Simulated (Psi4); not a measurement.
# MP2/def2-TZVP (density fitting, density fitting for correlation, sweep point 2) run of NH3S (Thiohydroxylamine)

Aim: the vertical electron affinity of NH3S (Thiohydroxylamine) at MP2/def2-TZVP (density fitting, density fitting for correlation, sweep point 2), from 2 runs. The job is set up through a Python script.

The calculation is run with Psi4 1.11.

## 1. The structure to begin with

The species is NH3S (5 atoms), meant as a singlet with charge 0. As SMILES, `NS`. The shape is that of a GFN2-xTB optimisation. This is one conformer, not always the lowest.

Bond lengths: N1–S2 1.719 Å, N1–H3 1.015 Å, N1–H4 1.015 Å, S2–H5 1.338 Å. Angles: N1–S2–H5 95.5°, S2–N1–H3 109.8°, S2–N1–H4 109.7°, H3–N1–H4 108.9°.

## 2. The energy at MP2/def2-TZVP (density fitting, density fitting for correlation, sweep point 2)

Input file job.py:

```python
import psi4

psi4.set_memory('1600 MB')
psi4.set_num_threads(1)
psi4.set_output_file('output.dat', False)

mol = psi4.geometry("""
0 1
N     -0.30757182    -0.95884704    -0.43784954
S      0.31798421     1.80349792     1.15335655
H      0.02842148    -2.45794787     0.70945988
H     -2.14670998    -0.99157709    -0.98116470
H      2.10787611     2.60487408    -0.44382108
units au
symmetry c1
""")

options = {'basis': 'def2-TZVP', 'puream': True, 'scf_type': 'df', 'num_frozen_docc': 1}
psi4.set_options(options)

e, wfn = psi4.energy("mp2", return_wfn=True)
print('E =', round(e, 9))
for k, v in sorted(psi4.core.scalar_variables().items()):
    print(f'{k:45s} {v:18.10f}')
```

Command:

```bash
$ python job.py
```

output.dat:

```text
[...]
  Running in c1 symmetry.
[...]
  Nuclear repulsion =   57.857555782838908
[...]
  Multiplicity = 1
[...]
  Nalpha       = 13
  Nbeta        = 13
[...]
    Number of basis functions: 86
[...]
   @DF-RHF iter   1:  -453.67180328582401   -3.68267e-01   4.40330e-03 ADIIS/DIIS
[...]
   @DF-RHF iter  12:  -453.73981733568456   -8.52651e-13   3.14225e-09 DIIS
[...]
    Orbital Energies [Eh]
    ---------------------
    Doubly Occupied:
       1A    -91.971360     2A    -15.579864     3A     -8.972965
       4A     -6.654478     5A     -6.653484     6A     -6.652776
       7A     -1.190703     8A     -0.916211     9A     -0.675165
      10A     -0.586994    11A     -0.553897    12A     -0.406953
      13A     -0.366720
[...]
  @DF-RHF Final Energy:  -453.73981733568456
   => Energetics <=
    Nuclear Repulsion Energy =             57.8575557828389080
    One-Electron Energy =                -740.8316061535242625
    Two-Electron Energy =                 229.2342330350008410
    Total Energy =                       -453.7398173356845632
[...]
 Multipole Moments:
 ------------------------------------------------------------------------------------
     Multipole            Electronic (a.u.)      Nuclear  (a.u.)        Total (a.u.)
 ------------------------------------------------------------------------------------
 L = 1.  Multiply by 2.5417464519 to convert [e a0] to [Debye]
 Dipole X            :         -0.0416050           -0.1793958           -0.2210009
 Dipole Y            :          1.3795759           -1.7210766           -0.3415007
 Dipole Z            :          1.2470188           -1.2576994           -0.0106806
 Magnitude           :                                                    0.4069130
[...]
```

Standard output:

```text
E = -454.243292198
CURRENT CORRELATION ENERGY                         -0.5034748623
CURRENT ENERGY                                   -454.2432921980
CURRENT REFERENCE ENERGY                         -453.7398173357
CUSTOM SCS-MP2 CORRELATION ENERGY                  -0.4986628393
CUSTOM SCS-MP2 TOTAL ENERGY                      -454.2384801750
DD SOLVATION ENERGY                                 0.0000000000
HF KINETIC ENERGY                                 453.6376679406
HF POTENTIAL ENERGY                              -907.3774852763
HF TOTAL ENERGY                                  -453.7398173357
HF VIRIAL RATIO                                     2.0002251784
MP2 CORRELATION ENERGY                             -0.5034748623
MP2 DOUBLES ENERGY                                 -0.5034748623
MP2 OPPOSITE-SPIN CORRELATION ENERGY               -0.3817360214
MP2 SAME-SPIN CORRELATION ENERGY                   -0.1217388409
MP2 SINGLES ENERGY                                 -0.0000000000
MP2 TOTAL ENERGY                                 -454.2432921980
NUCLEAR REPULSION ENERGY                           57.8575557828
ONE-ELECTRON ENERGY                              -740.8316061535
PCM POLARIZATION ENERGY                             0.0000000000
PE ENERGY                                           0.0000000000
SCF ITERATION ENERGY                             -453.7398173357
SCF ITERATIONS                                     12.0000000000
SCF TOTAL ENERGY                                 -453.7398173357
SCS-MP2 CORRELATION ENERGY                         -0.4986628393
SCS-MP2 TOTAL ENERGY                             -454.2384801750
TWO-ELECTRON ENERGY                               229.2342330350
```

Run time: 1.6 s. Hardware: 1 thread of AMD EPYC 9R45 (Zen 5), shared host; peak memory 0.22 GiB.

## 3. The doublet anion at the same level

Input file h3ns.py:

```python
import psi4

psi4.set_memory('1600 MB')
psi4.set_num_threads(1)
psi4.set_output_file('run.log', False)

molecule = psi4.geometry("""
-1 2
N     -0.30757182    -0.95884704    -0.43784954
S      0.31798421     1.80349792     1.15335655
H      0.02842148    -2.45794787     0.70945988
H     -2.14670998    -0.99157709    -0.98116470
H      2.10787611     2.60487408    -0.44382108
units bohr
symmetry c1
""")

psi4.set_options({
    'basis': 'def2-TZVP',
    'reference': 'uhf',
    'puream': True,
    'scf_type': 'df',
    'num_frozen_docc': 1,
    'maxiter': 150,
})

energy_value, wavefunction = psi4.energy('mp2', molecule=molecule, return_wfn=True)
print('E =', round(energy_value, 9))
for k, v in sorted(psi4.core.scalar_variables().items()):
    print(f'{k:45s} {v:18.10f}')
```

Command:

```bash
$ python h3ns.py
```

run.log:

```text
[...]
  Running in c1 symmetry.
[...]
  Nuclear repulsion =   57.857555782838908
[...]
  Multiplicity = 2
[...]
  Nalpha       = 14
  Nbeta        = 13
[...]
    Number of basis functions: 86
[...]
   @DF-UHF iter   1:  -453.46550437286584   -1.61968e-01   6.46420e-03 ADIIS/DIIS
[...]
   @DF-UHF iter  20:  -453.63308030792615   -7.44649e-12   8.00593e-09 DIIS
[...]
   @S^2 Observed:                7.595261346E-01
[...]
    Orbital Energies [Eh]
    ---------------------
    Alpha Occupied:
       1A    -91.745689     2A    -15.337550     3A     -8.745376
       4A     -6.430082     5A     -6.426000     6A     -6.425355
       7A     -0.970382     8A     -0.697197     9A     -0.440350
      10A     -0.366311    11A     -0.334054    12A     -0.187062
      13A     -0.147108    14A      0.094588
    Alpha Virtual:
      15A      0.332068    16A      0.358858    17A      0.361094
      18A      0.534263    19A      0.615910    20A      0.620843
      21A      0.628392    22A      0.660583    23A      0.701974
      24A      0.739238    25A      0.742264    26A      0.777651
[...]
  @DF-UHF Final Energy:  -453.63308030792615
   => Energetics <=
    Nuclear Repulsion Energy =             57.8575557828389080
    One-Electron Energy =                -746.6774998752105148
    Two-Electron Energy =                 235.1868637844455066
    Total Energy =                       -453.6330803079261500
  UHF NO Occupations:
  HONO-2 :   12  A 1.9995147
  HONO-1 :   13  A 1.9964814
[...]
 Multipole Moments:
 ------------------------------------------------------------------------------------
     Multipole            Electronic (a.u.)      Nuclear  (a.u.)        Total (a.u.)
 ------------------------------------------------------------------------------------
 L = 1.  Multiply by 2.5417464519 to convert [e a0] to [Debye]
 Dipole X            :          0.6276325           -0.1793958            0.4482367
 Dipole Y            :          2.5892970           -1.7210766            0.8682204
 Dipole Z            :          1.4367141           -1.2576994            0.1790147
 Magnitude           :                                                    0.9933625
[...]
```

On the terminal:

```text
E = -454.164736042
CURRENT CORRELATION ENERGY                         -0.5316557342
CURRENT ENERGY                                   -454.1647360421
CURRENT REFERENCE ENERGY                         -453.6330803079
CUSTOM SCS-MP2 CORRELATION ENERGY                  -0.5203300754
CUSTOM SCS-MP2 TOTAL ENERGY                      -454.1534103834
DD SOLVATION ENERGY                                 0.0000000000
HF KINETIC ENERGY                                 453.9378336452
HF POTENTIAL ENERGY                              -907.5709139532
HF TOTAL ENERGY                                  -453.6330803079
HF VIRIAL RATIO                                     1.9993286452
MP2 CORRELATION ENERGY                             -0.5316557342
MP2 DOUBLES ENERGY                                 -0.5316557342
MP2 OPPOSITE-SPIN CORRELATION ENERGY               -0.3958978816
MP2 SAME-SPIN CORRELATION ENERGY                   -0.1357578526
MP2 SINGLES ENERGY                                 -0.0000000000
MP2 TOTAL ENERGY                                 -454.1647360421
NUCLEAR REPULSION ENERGY                           57.8575557828
ONE-ELECTRON ENERGY                              -746.6774998752
PCM POLARIZATION ENERGY                             0.0000000000
PE ENERGY                                           0.0000000000
SCF ITERATION ENERGY                             -453.6330803079
SCF ITERATIONS                                     20.0000000000
SCF TOTAL ENERGY                                 -453.6330803079
SCS-MP2 CORRELATION ENERGY                         -0.5203300754
SCS-MP2 TOTAL ENERGY                             -454.1534103834
TWO-ELECTRON ENERGY                               235.1868637844
```

It took 1.8 s on 1 thread of AMD EPYC 9R45 (Zen 5), shared host; peak memory 0.21 GiB.

## 4. Outcome

At MP2/def2-TZVP (density fitting, density fitting for correlation, sweep point 2), 1 core orbital frozen:

| quantity | value |
| --- | --- |
| singlet NH3S: total energy | -454.24329 Eh |
| singlet NH3S: HOMO energy (Hartree–Fock orbitals) | -9.98 eV |
| singlet NH3S: LUMO energy (Hartree–Fock orbitals) | 3.18 eV |
| singlet NH3S: HOMO–LUMO gap (Hartree–Fock orbitals) | 13.16 eV |
| singlet NH3S: correlation energy (1 core orbital frozen) | -503.5 mEh |
| doublet anion: total energy | -454.16474 Eh |
| doublet anion: HOMO energy (Hartree–Fock orbitals) (highest over α and β) | 2.57 eV |
| doublet anion: LUMO energy (Hartree–Fock orbitals) (lowest over α and β) | 8.99 eV |
| doublet anion: correlation energy (1 core orbital frozen) | -531.7 mEh |
| doublet anion: ⟨S²⟩ of the reference determinant | 0.760 |
| vertical electron affinity (to the doublet anion) | -2.138 eV |

What this shows: The anion lies 2.14 eV (49 kcal/mol) above the neutral: the electron isn't bound at this level, and such a value depends on the basis. Without diffuse functions anions come out too high. The HOMO (doublet anion) lies at positive energy, 2.57 eV: the electron is unbound at this level or held by a compact basis; values depend on the basis.
